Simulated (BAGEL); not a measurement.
# MgH2SO (SMILES [OH][Mg][SH]) at HF/def2-SVPD (density fitting with qzvpp-jkfit)

Aim: the vertical ionisation energy of MgH2SO at HF/def2-SVPD (density fitting with qzvpp-jkfit), from 2 runs. 

Program for the calculation: BAGEL 1.2.2.

1 further run of the same task is left out (set aside as unsound or not needed).

**1. The structure to begin with**

MgH2SO: 5 atoms, total charge 0, spin state singlet. SMILES: `[OH][Mg][SH]`. The shape is that of a PBE0-D4/def2-TZVP optimisation.

Bond lengths: O1–Mg2 1.757 Å, Mg2–S3 2.284 Å, O1–H4 0.947 Å, S3–H5 1.345 Å. Angles: O1–Mg2–S3 178.2°, Mg2–O1–H4 164.9°, Mg2–S3–H5 92.7°.

**2. A single-point energy at HF/def2-SVPD (density fitting with qzvpp-jkfit)**

Input file job.json:

```json
{ "bagel" : [

{
  "title" : "molecule",
  "basis" : "def2-svpd.json",
  "df_basis" : "qzvpp-jkfit",
  "angstrom" : true,
  "geometry" : [
    { "atom" : "O", "xyz" : [   -1.217000,   -1.288800,    0.406900 ] },
    { "atom" : "Mg", "xyz" : [   -0.201300,    0.031600,   -0.150600 ] },
    { "atom" : "S", "xyz" : [    1.077400,    1.793700,   -0.840800 ] },
    { "atom" : "H", "xyz" : [   -1.667400,   -2.115500,    0.509900 ] },
    { "atom" : "H", "xyz" : [    2.058200,    1.505300,    0.033200 ] }
  ]
},
{
  "title" : "hf"
},
{
  "title" : "print",
  "file" : "orbitals.molden",
  "orbitals" : true
}

]}
```

The basis set def2-SVPD is read from a file made from the Basis Set Exchange's data (not shown).

The run is started by

```
BAGEL_NUM_THREADS=1 BAGEL job.json > job.out
```

The program printed:

```text
* using 1 threads per process

  ===============================================================
  ===============================================================

  *** Geometry ***

  { "atom" : "O", "xyz" : [     -2.299797,     -2.435479,      0.768930 ] },
  { "atom" : "Mg", "xyz" : [     -0.380402,      0.059715,     -0.284593 ] },
  { "atom" : "S", "xyz" : [      2.035991,      3.389602,     -1.588882 ] },
  { "atom" : "H", "xyz" : [     -3.150929,     -3.997716,      0.963571 ] },
  { "atom" : "H", "xyz" : [      3.889434,      2.844605,      0.062739 ] },

  Number of auxiliary basis functions:      353

  Since a DF basis is specified, we compute 2- and 3-index integrals:
    o Being stored without compression. Storage requirement is 0.021 GB

  Number of basis functions:       87
  Number of electrons      :       38

    * METHOD: MOLECULE                             0.12

  *** RHF ***

  === Nuclear Repulsion ===
   108.4370942553

      * DIIS with orbital gradients will be used.

  === RHF iteration (def2-svpd.json) ===
      0       -672.75607136          0.02543073           0.04
      1       -672.87821285          0.02208235           0.03
      2       -673.01503527          0.00147131           0.03
      3       -673.01653030          0.00049847           0.03
      4       -673.01674000          0.00014937           0.04
      5       -673.01676229          0.00003750           0.03
      6       -673.01676395          0.00000835           0.03
      7       -673.01676401          0.00000242           0.03
      8       -673.01676402          0.00000108           0.04
      9       -673.01676402          0.00000037           0.04
     10       -673.01676402          0.00000010           0.04
     11       -673.01676402          0.00000004           0.04
     12       -673.01676402          0.00000001           0.04
     13       -673.01676402          0.00000000           0.04
    * SCF iteration converged.

    * Permanent dipole moment:
           (    0.122406,     0.675888,    -0.229434) a.u.

    * METHOD: HF                                   0.60

    * METHOD: PRINT                                0.02

  ===============================================================
```

Wall time 0.89 s (1 thread of Arm Neoverse V1, shared host).

**3. The doublet cation**

Input file job.json:

```json
{ "bagel": [

{
  "title": "molecule",
  "basis": "def2-svpd.json",
  "df_basis": "qzvpp-jkfit",
  "angstrom": "true",
  "geometry": [
    { "atom": "O", "xyz": [   -1.217000,   -1.288800,    0.406900 ] },
    { "atom": "Mg", "xyz": [   -0.201300,    0.031600,   -0.150600 ] },
    { "atom": "S", "xyz": [    1.077400,    1.793700,   -0.840800 ] },
    { "atom": "H", "xyz": [   -1.667400,   -2.115500,    0.509900 ] },
    { "atom": "H", "xyz": [    2.058200,    1.505300,    0.033200 ] }
  ]
},
{
  "title": "uhf",
  "charge": 1,
  "nopen": 1
},
{
  "title": "print",
  "file": "orbitals.molden",
  "orbitals": "true"
}

]}
```

The basis set def2-SVPD is read from a file made from the Basis Set Exchange's data (not shown).

The run is started by

```
BAGEL_NUM_THREADS=1 BAGEL job.json > job.out
```

The program printed:

```text
* using 1 threads per process

  ===============================================================
  ===============================================================

  *** Geometry ***

  { "atom" : "O", "xyz" : [     -2.299797,     -2.435479,      0.768930 ] },
  { "atom" : "Mg", "xyz" : [     -0.380402,      0.059715,     -0.284593 ] },
  { "atom" : "S", "xyz" : [      2.035991,      3.389602,     -1.588882 ] },
  { "atom" : "H", "xyz" : [     -3.150929,     -3.997716,      0.963571 ] },
  { "atom" : "H", "xyz" : [      3.889434,      2.844605,      0.062739 ] },

  Number of auxiliary basis functions:      353

  Since a DF basis is specified, we compute 2- and 3-index integrals:
    o Being stored without compression. Storage requirement is 0.021 GB

  Number of basis functions:       87
  Number of electrons      :       38

    * METHOD: MOLECULE                             0.12

  *** Open-shell HF ***

  === Nuclear Repulsion ===
   108.4370942553

      * DIIS with orbital gradients will be used.

  === UHF iteration (def2-svpd.json) ===
      0       -672.42621121          0.05229165           0.07
      1       -672.52494727          0.04958221           0.07
      2       -672.60571125          0.03404011           0.07
      3       -672.70293006          0.00164487           0.08
      4       -672.70391389          0.00047074           0.08
      5       -672.70403667          0.00013146           0.08
      6       -672.70405200          0.00003693           0.08
      7       -672.70405471          0.00001285           0.07
      8       -672.70405546          0.00000762           0.08
      9       -672.70405578          0.00000594           0.08
     10       -672.70405593          0.00000483           0.08
     11       -672.70405603          0.00000344           0.08
     12       -672.70405604          0.00000177           0.08
     13       -672.70405605          0.00000098           0.07
     14       -672.70405608          0.00000051           0.08
     15       -672.70405609          0.00000025           0.08
     16       -672.70405609          0.00000013           0.08
     17       -672.70405609          0.00000005           0.08
     18       -672.70405609          0.00000003           0.07
     19       -672.70405609          0.00000003           0.07
     20       -672.70405609          0.00000002           0.07
     21       -672.70405609          0.00000001           0.07
     22       -672.70405609          0.00000001           0.07
    * SCF iteration converged.

    * S^2 (UHF) is 0.7608

    * Permanent dipole moment:
           (   -1.401009,    -1.207168,     0.422561) a.u.

    * METHOD: UHF                                  1.85

    * METHOD: PRINT                                0.02

  ===============================================================
```

Wall time 2.1 s (1 thread of Arm Neoverse V1, shared host).

**4. Outcome**

At HF/def2-SVPD (density fitting with qzvpp-jkfit):

```
                                          quantity          value
                      singlet MgH2SO: total energy  -673.01676 Eh
                     singlet MgH2SO: dipole moment         1.84 D
                       singlet MgH2SO: HOMO energy       -9.84 eV
                       singlet MgH2SO: LUMO energy        0.69 eV
                     singlet MgH2SO: HOMO–LUMO gap       10.53 eV
                      doublet cation: total energy  -672.70406 Eh
                              doublet cation: ⟨S²⟩          0.761
vertical ionisation energy (to the doublet cation)       8.509 eV
```

The vertical ionisation energy comes to 8.51 eV (196 kcal/mol). −ε(HOMO) before ionisation, 9.84 eV, is 1.33 eV above this ionisation energy.
